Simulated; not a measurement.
**BFHS: composite energy at a relaxed geometry, by script**

A script is to give a composite energy at a relaxed geometry; the system is BFHS. SMILES: F[B]S.

All numbers are computed with an electronic-structure code through its Python package. The levels of theory stand in the script.

## Step 1: Starting point

Bond lengths: F1–B2 1.443 Å, B2–S3 1.911 Å, S3–H4 1.407 Å. Angles: F1–B2–S3 121.6°, B2–S3–H4 88.8°.

bfhs.xyz, read by the script:

```xyz
4

F     0.56670   -0.11830    1.72790
B     0.80210   -0.25030    0.31070
S    -0.63040   -0.54020   -0.92030
H    -0.68290    0.84840   -1.13860
```

## Step 2: The script

composite_bfhs.py

```python
import itertools

import dft as az
from ase.data import atomic_numbers, covalent_radii
import numpy as np

BASIS_SET = "def2-SVP"
XC = "pbe0"

molecule = az.Crystal.molecule_from_extxyz("bfhs.xyz")

calculation = molecule.calculation()
calculation = calculation.basis(gaussian=BASIS_SET)
calculation = calculation.functional(XC)
calculation = calculation.spin("collinear", total=1)
symbols = [site.symbol for site in molecule.cartesian_sites]
start = np.array([site.position_ang for site in molecule.cartesian_sites], dtype=float)
rep = calculation.relax(force_tolerance=0.01).run(threads=1, pin="off").report
end = np.array(rep["positions_ang"])
radius = [covalent_radii[atomic_numbers[s]] for s in symbols]
span = lambda where, i, j: np.linalg.norm(where[i] - where[j])
bonded = [(i, j) for i, j in itertools.combinations(range(len(symbols)), 2) if min(span(start, i, j), span(end, i, j)) < 1.2 * (radius[i] + radius[j])]
print("pair        before    after (A)")
for i, j in bonded:
    print(f"{symbols[i]}{i}-{symbols[j]}{j}".ljust(10), f"{span(start, i, j):8.4f} {span(end, i, j):8.4f}")
for first, second in list(itertools.combinations(bonded, 2)):
    shared = set(first) & set(second)
    if shared and symbols[(j := shared.pop())] != "H":
        i, k = sorted((set(first) | set(second)) - {j})
        u, v = end[i] - end[j], end[k] - end[j]
        angle = np.degrees(np.arccos(np.clip(u @ v / np.linalg.norm(u) / np.linalg.norm(v), -1, 1)))
        print(f"final angle {symbols[i]}{i}-{symbols[j]}{j}-{symbols[k]}{k}: {angle:.2f} deg")

minimum = az.Crystal.molecule()
for symbol, place in zip(symbols, end):
    minimum = minimum.atom(symbol, place.tolist())
at_minimum = minimum.calculation().spin("collinear", total=1)
level = lambda method, basis: at_minimum.basis(gaussian=basis).correlation(method).run(threads=1, pin="off").report
small, large, cluster = level("mp2", "cc-pVDZ"), level("mp2", "cc-pVTZ"), level("ccsd_t", "cc-pVDZ")
corr = lambda each: (each["free_energy_ev"] - each["reference_energy_ev"]) / 27.211386246
mp2_limit = (27 * corr(large) - 8 * corr(small)) / 19
pieces = {"HF / cc-pVTZ": large["reference_energy_ev"] / 27.211386246, "MP2 correlation, DZ-TZ limit": mp2_limit, "CCSD(T) - MP2 / cc-pVDZ": corr(cluster) - corr(small)}
for name, value in pieces.items():
    print(f"{name:32s} {value:14.6f} Ha")
print(f"{'sum':32s} {sum(pieces.values()):14.6f} Ha")
print("T1 diagnostic", round(cluster["correlation"]["coupled_cluster"]["t1_diagnostic"], 4))
```

## Step 3: The input behind the calls

The engine receives this input (first run):

```yaml
crystal:
  periodic: [false, false, false]
  atoms:
    - { symbol: F, position_ang: [0.5667, -0.1183, 1.7279] }
    - { symbol: B, position_ang: [0.8021, -0.2503, 0.3107] }
    - { symbol: S, position_ang: [-0.6304, -0.5402, -0.9203] }
    - { symbol: H, position_ang: [-0.6829, 0.8484, -1.1386] }
basis:
  gaussian:
    orbitals: def2-SVP
hamiltonian:
  xc: pbe0
magnetization:
  spin_polarized: true
  initial_magnetization: 1.0
relax:
  f_tol: 0.01
```

## Step 4: Running it

The run is started by

```bash
$ python composite_bfhs.py
```

The program printed:

```text
pair        before    after (A)
F0-B1        1.4427   1.3082
B1-S2        1.9109   1.7950
S2-H3        1.4066   1.3493
final angle F0-B1-S2: 122.28 deg
final angle B1-S2-H3: 94.66 deg
HF / cc-pVTZ                        -522.326987 Ha
MP2 correlation, DZ-TZ limit          -0.547529 Ha
CCSD(T) - MP2 / cc-pVDZ               -0.034113 Ha
sum                                 -522.908629 Ha
T1 diagnostic 0.017
```

It took 12 s on 1 thread of Intel Xeon 6975P-C (Granite Rapids), shared host; peak memory 0.25 GiB.

## Step 5: Path of the relaxation of run 0

Relaxation path:

| step | E - E(step 1) (eV) | largest force component (eV/Å) |
| --- | --- | --- |
| 1 | 0.0000 | 4.2005 |
| 2 | -0.3645 | 2.6041 |
| 3 | -0.7046 | 0.8492 |
| 4 | -0.8667 | 0.7687 |
| 5 | -0.8653 | 1.2633 |
| 6 | -0.9264 | 0.1422 |
| 7 | -0.9285 | 0.0527 |
| 8 | -0.9286 | 0.0142 |
| 9 | -0.9286 | 0.0008 |

Step 1 is the start. Step 5 was tried and not accepted.

Before: Bond lengths: F1–B2 1.443 Å, B2–S3 1.911 Å, S3–H4 1.407 Å. Angles: F1–B2–S3 121.6°, B2–S3–H4 88.8°.

After: Bond lengths: F1–B2 1.308 Å, B2–S3 1.795 Å, S3–H4 1.349 Å. Angles: F1–B2–S3 122.3°, B2–S3–H4 94.7°.

Run 0 is this relaxation; the runs after it count from 1.

## Step 6: Run by run

One row for each of the 3 runs:

| run | basis | method | energy (eV) | <S²> | iterations in all | CPU time (s) |
| --- | --- | --- | --- | --- | --- | --- |
| 1 | cc-pVDZ | mp2 | -14221.8963 | 0.76 | 17 | 0.27 |
| 2 | cc-pVTZ | mp2 | -14226.7916 | 0.76 | 13 | 0.83 |
| 3 | cc-pVDZ | ccsd_t | -14222.8245 | 0.76 | 43 | 1 |

## Step 7: What came out

| quantity | value |
| --- | --- |
| T1 diagnostic | 0.017 |
| composite energy | -522.908629 Ha |
| runs compared | 3 |

All 3 runs converged, in 13 to 43 cycles. A T1 diagnostic under about 0.02 supports a single-reference treatment, as here. Run 0: The relaxation took 7 moves; the largest shift is 0.555 Å, of atom 2 (B). What to keep in mind:
- The sum leaves out core correlation, relativity, the Hartree-Fock basis error and zero-point energy; a DZ-TZ extrapolation is rough.
- The species is open-shell (spin multiplicity 2).
- Inner cores stay frozen, so this is valence correlation.
- For Al to Cl the sets with a tight d function, cc-pV(X+d)Z, are usual.
